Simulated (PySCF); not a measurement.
Spin-orbit coupling and the electron affinity along the halogens

Two-component X2C-1e calculated with PySCF 2.14: MP2 on generalised Hartree-Fock spinors (GMP2), with spin-orbit coupling off and on (screened by Boettger's factors); no Breit or QED terms. Values in eV; the references (photodetachment measurements) lie between the lowest levels. Elements whose determinants are no pure J levels are left out.

| element | configurations | spin-free | with spin-orbit | shift | reference |
| --- | --- | --- | --- | --- | --- |
| Cl (x2c-SVPall-2c with one added diffuse shell each of s, p type, [Ne] frozen) | [Ar] → [Ne] 3s2 3p5 | 3.279 | 3.238 | -0.040 | 3.613 |
| Br (x2c-SVPall-2c with one added diffuse shell each of s, p, d type, [Ne] frozen) | [Kr] → [Ar] 3d10 4s2 4p5 | 3.391 | 3.240 | -0.151 | 3.364 |
| I (x2c-SVPall-2c with one added diffuse shell each of s, p type, [Ar] 3d10 frozen) | [Xe] → [Kr] 4d10 5s2 5p5 | 3.062 | 2.770 | -0.292 | 3.059 |
| At (x2c-SVPall-2c with one added diffuse shell each of s, p type, [Kr] 4d10 4f14 frozen) | [Rn] → [Xe] 4f14 5d10 6s2 6p5 | 2.873 | 2.131 | -0.742 | 2.416 |

The largest shift is at At, -0.742 eV, where spin-orbit coupling lowers the species with fewer electrons by more than the one with more (starting occupations closed and 6p1/2^2 6p3/2^3).

What remains against the references is mostly the basis and correlation beyond MP2.
